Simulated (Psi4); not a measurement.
# [B2H7]−: HF/cc-pwCVTZ (density fitting, sweep point 5), part 2 of 2

Psi4 1.11.

## Step 3: The distorted shape

Contents of job.inp:

```
memory 1600 MB

molecule {
  -1 1
  B      1.451459     0.545416    -0.367312
  H      0.451069     0.116036     0.378818
  B     -0.545451    -0.318924     1.122008
  H      1.146409     1.647996    -0.728312
  H      2.419669     0.543136     0.341278
  H      1.543539    -0.229734    -1.278502
  H     -1.902880    -0.657850    -0.011110
  H     -0.797741     0.565996     1.892748
  H     -0.146231    -1.308264     1.672058
  symmetry c1
}

set basis cc-pwCVTZ
set puream true
set scf_type df

e, wfn = energy("scf", return_wfn=True)
print_variables()
```

Started as:

```bash
$ psi4 -n 1 job.inp job.out
```

job.out:

```text
Psi4 1.11 release

   => Loading Basis Set <=

    Name: CC-PWCVTZ
    Role: ORBITAL
    Keyword: BASIS

         ---------------------------------------------------------
                                   SCF
                              RHF Reference
                        1 Threads,   1525 MiB Core
         ---------------------------------------------------------

  ==> Geometry <==

    Molecular point group: c1
    Full point group: C1

    Geometry (in Angstrom), charge = -1, multiplicity = 1:

       Center              X                  Y                   Z               Mass
    ------------   -----------------  -----------------  -----------------  -----------------
         B            1.014303568813     0.436170533543    -0.731679463553    11.009305360000
         H            0.013913568813     0.006790533543     0.014450536447     1.007825032230
         B           -0.982606431187    -0.428169466457     0.757640536447    11.009305360000
         H            0.709253568813     1.538750533543    -1.092679463553     1.007825032230
         H            1.982513568813     0.433890533543    -0.023089463553     1.007825032230
         H            1.106383568813    -0.338979466457    -1.642869463553     1.007825032230
         H           -2.340035431187    -0.767095466457    -0.375477463553     1.007825032230
         H           -1.234896431187     0.456750533543     1.528380536447     1.007825032230
         H           -0.583386431187    -1.417509466457     1.307690536447     1.007825032230

  Running in c1 symmetry.

  Rotational constants: A =      1.74335  B =      0.28383  C =      0.27622 [cm^-1]
  Rotational constants: A =  52264.45911  B =   8508.86597  C =   8280.83744 [MHz]
  Nuclear repulsion =   30.686034910292520

  Charge       = -1
  Multiplicity = 1
  Electrons    = 18
  Nalpha       = 9
  Nbeta        = 9

  ==> Algorithm <==

  SCF Algorithm Type is DF.
  DIIS enabled.
  MOM disabled.
  Fractional occupation disabled.
  Guess Type is SAD.
  Energy threshold   = 1.00e-06
  Density threshold  = 1.00e-06
  Integral threshold = 1.00e-12

  ==> Primary Basis <==

  Basis Set: CC-PWCVTZ
    Blend: CC-PWCVTZ
    Number of shells: 72
    Number of basis functions: 184
    Number of Cartesian functions: 203
    Spherical Harmonics?: true
    Max angular momentum: 3

   => Loading Basis Set <=

    Name: (CC-PWCVTZ AUX)
    Role: JKFIT
    Keyword: DF_BASIS_SCF

  ==> Integral Setup <==

  DFHelper Memory: AOs need 0.096 GiB; user supplied 1.118 GiB.
  SCF_SUBTYPE=INCORE selected. In-core MEM_DF algorithm will be used.
  Using in-core AOs.

  ==> MemDFJK: Density-Fitted J/K Matrices <==

    J tasked:                   Yes
    K tasked:                   Yes
    wK tasked:                   No
    Memory [MiB]:              1144
    Algorithm:                 Core
    Schwarz Cutoff:           1E-12
    Mask sparsity (%):       5.3521
    Fitting Condition:        1E-10

   => Auxiliary Basis Set <=

  Basis Set: (CC-PWCVTZ AUX)
    Blend: CC-PVTZ-JKFIT
    Number of shells: 120
    Number of basis functions: 368
    Number of Cartesian functions: 437
    Spherical Harmonics?: true
    Max angular momentum: 4

  Minimum eigenvalue in the overlap matrix is 4.1972059221E-04.
  Reciprocal condition number of the overlap matrix is 5.6828704077E-05.
    Using symmetric orthogonalization.

  ==> Pre-Iterations <==

  SCF Guess: Superposition of Atomic Densities via on-the-fly atomic UHF (no occupation information).

   -------------------------
    Irrep   Nso     Nmo
   -------------------------
     A        184     184
   -------------------------
    Total     184     184
   -------------------------

  ==> Iterations <==

                           Total Energy        Delta E     RMS |[F,P]|

   @DF-RHF iter SAD:   -52.21910026271021   -5.22191e+01   0.00000e+00
   @DF-RHF iter   1:   -53.28660182249617   -1.06750e+00   1.55581e-03 DIIS/ADIIS
   @DF-RHF iter   2:   -53.35886032408378   -7.22585e-02   5.04871e-04 DIIS/ADIIS
   @DF-RHF iter   3:   -53.36568002441987   -6.81970e-03   1.29029e-04 DIIS/ADIIS
   @DF-RHF iter   4:   -53.36671482064576   -1.03480e-03   1.98418e-05 DIIS
   @DF-RHF iter   5:   -53.36674157154845   -2.67509e-05   5.77435e-06 DIIS
   @DF-RHF iter   6:   -53.36674394497651   -2.37343e-06   1.68009e-06 DIIS
   @DF-RHF iter   7:   -53.36674412838981   -1.83413e-07   4.60384e-07 DIIS
  Energy and wave function converged.

  ==> Post-Iterations <==

    Orbital Energies [Eh]
    ---------------------

    Doubly Occupied:

       1A     -7.439230     2A     -7.381959     3A     -0.573841
       4A     -0.476712     5A     -0.295707     6A     -0.294019
       7A     -0.275636     8A     -0.269678     9A     -0.186199

    Virtual:

      10A      0.292680    11A      0.315789    12A      0.343111
      13A      0.372328    14A      0.376636    15A      0.385892
      16A      0.396018    17A      0.406029    18A      0.443404
      19A      0.448289    20A      0.464753    21A      0.469138
      22A      0.492917    23A      0.610839    24A      0.635363
      25A      0.643171    26A      0.662731    27A      0.706865
      28A      0.745879    29A      0.750122    30A      0.760288
      31A      0.761210    32A      0.820375    33A      0.868113
      34A      0.876485    35A      0.878573    36A      0.927912
      37A      0.984547    38A      0.997291    39A      1.009059
      40A      1.088191    41A      1.106979    42A      1.145994
      43A      1.155837    44A      1.176990    45A      1.184520
      46A      1.256534    47A      1.269470    48A      1.283710
      49A      1.292696    50A      1.362007    51A      1.389520
      52A      1.438010    53A      1.484327    54A      1.515646
      55A      1.595032    56A      1.613194    57A      1.668313
      58A      1.704169    59A      1.726283    60A      1.735941
      61A      1.749949    62A      1.753996    63A      1.848448
      64A      1.859243    65A      1.875224    66A      1.881484
      67A      1.938973    68A      2.026589    69A      2.123437
      70A      2.154905    71A      2.226138    72A      2.287287
      73A      2.295424    74A      2.315768    75A      2.347736
      76A      2.353392    77A      2.429000    78A      2.438552
      79A      2.471597    80A      2.478541    81A      2.487600
      82A      2.493516    83A      2.526441    84A      2.563293
      85A      2.590174    86A      2.733396    87A      2.821009
      88A      2.868706    89A      3.016781    90A      3.033282
      91A      3.040844    92A      3.056858    93A      3.072583
      94A      3.147442    95A      3.341804    96A      3.358189
      97A      3.378505    98A      3.430973    99A      3.439071
     100A      3.490456   101A      3.558758   102A      3.729714
     103A      3.740567   104A      3.755034   105A      3.767341
     106A      3.785550   107A      3.794025   108A      3.818845
     109A      3.862984   110A      3.875010   111A      3.962058
     112A      3.991436   113A      4.107637   114A      4.155544
     115A      4.181039   116A      4.256335   117A      4.268479
     118A      4.275056   119A      4.292796   120A      4.358450
     121A      4.382787   122A      4.426607   123A      4.432497
     124A      4.478401   125A      4.491873   126A      4.501078
     127A      4.511678   128A      4.536857   129A      4.566968
     130A      4.575139   131A      4.618659   132A      4.663652
     133A      4.700082   134A      4.726656   135A      4.757566
     136A      4.785088   137A      4.848039   138A      4.864947
     139A      4.881399   140A      4.948408   141A      5.007568
     142A      5.023138   143A      5.034175   144A      5.126336
     145A      5.165935   146A      5.205194   147A      5.305573
     148A      5.312368   149A      5.333285   150A      5.347393
     151A      5.374278   152A      5.423862   153A      5.435431
     154A      5.553432   155A      5.588577   156A      5.666692
     157A      5.734679   158A      5.904192   159A      7.728164
     160A      7.893769   161A      8.456337   162A      8.474952
     163A      8.511689   164A      8.512558   165A      9.584074
     166A      9.627437   167A      9.742108   168A      9.763355
     169A      9.766974   170A      9.892128   171A      9.962933
     172A     10.242253   173A     10.365530   174A     10.398600
     175A     10.416469   176A     10.501106   177A     33.937230
     178A     34.107337   179A     34.319923   180A     34.325833
     181A     34.380449   182A     34.381270   183A     46.387683
     184A     46.666883

    Final Occupation by Irrep:
              A
    DOCC [     9 ]
    NA   [     9 ]
    NB   [     9 ]

  @DF-RHF Final Energy:   -53.36674412838981

   => Energetics <=

    Nuclear Repulsion Energy =             30.6860349102925198
    One-Electron Energy =                -133.7196795640010123
    Two-Electron Energy =                  49.6669005253186810
    Total Energy =                        -53.3667441283898114

Computation Completed

Properties will be evaluated at   0.000000,   0.000000,   0.000000 [a0]

Properties computed using the SCF density matrix

 Multipole Moments:

 ------------------------------------------------------------------------------------
     Multipole            Electronic (a.u.)      Nuclear  (a.u.)        Total (a.u.)
 ------------------------------------------------------------------------------------

 L = 1.  Multiply by 2.5417464519 to convert [e a0] to [Debye]
 Dipole X            :          1.0803147           -0.3548307            0.7254839
 Dipole Y            :          0.2935140           -0.0895672            0.2039468
 Dipole Z            :          0.6972847           -0.2906189            0.4066658
 Magnitude           :                                                    0.8563284

 ------------------------------------------------------------------------------------

	total time  =          1 seconds =       0.02 minutes

  Variable Map:
  ----------------------------------------------------------------------------
  "CURRENT ENERGY"           =>     -53.366744128390
  "CURRENT REFERENCE ENERGY" =>     -53.366744128390
  "DD SOLVATION ENERGY"      =>       0.000000000000
  "HF KINETIC ENERGY"        =>      53.162219451387
  "HF POTENTIAL ENERGY"      =>    -106.528963579777
  "HF TOTAL ENERGY"          =>     -53.366744128390
  "HF VIRIAL RATIO"          =>       2.003847180932
  "NUCLEAR REPULSION ENERGY" =>      30.686034910293
  "ONE-ELECTRON ENERGY"      =>    -133.719679564001
  "PCM POLARIZATION ENERGY"  =>       0.000000000000
  "PE ENERGY"                =>       0.000000000000
  "SCF ITERATION ENERGY"     =>     -53.366744128390
  "SCF ITERATIONS"           =>       7.000000000000
  "SCF TOTAL ENERGY"         =>     -53.366744128390
  "TWO-ELECTRON ENERGY"      =>      49.666900525319

  Array Variable Map:
  ----------------------------------------------------------------------------
  "CURRENT DIPOLE"           =>       0.725483945247 ... 0.406665831916 1 by 3
  "SCF DIPOLE"               =>       0.725483945247 ... 0.406665831916 1 by 3
  "SCF TOTAL ENERGIES"       =>     -52.219100262710 ... -53.366744128390 1 by 8

    Psi4 run time: 0:00:01.00
```

Wall time 1.7 s (1 thread of Intel Xeon 6975P-C (Granite Rapids), shared host); peak memory 0.3 GiB.

## Step 4: Results

What follows sums up all 2 parts.

Level: HF/cc-pwCVTZ (density fitting, sweep point 5).

| quantity | value |
| --- | --- |
| first shape: total energy | -53.42272 Eh |
| first shape: HOMO energy | -6.88 eV |
| first shape: LUMO energy | 8.34 eV |
| first shape: HOMO–LUMO gap (to an unbound level, set by the basis) | 15.22 eV |
| distorted shape: total energy | -53.36674 Eh |
| distorted shape: HOMO energy | -5.07 eV |
| distorted shape: LUMO energy | 7.96 eV |
| distorted shape: HOMO–LUMO gap (to an unbound level, set by the basis) | 13.03 eV |
| energy change with the B3–H7 bond stretched from 1.200 to 1.800 Å | 1.523 eV |

With the B3–H7 bond stretched from 1.200 to 1.800 Å the energy rises by 1.52 eV (35 kcal/mol). The first shape isn't relaxed at this level, so the change isn't measured from a minimum.
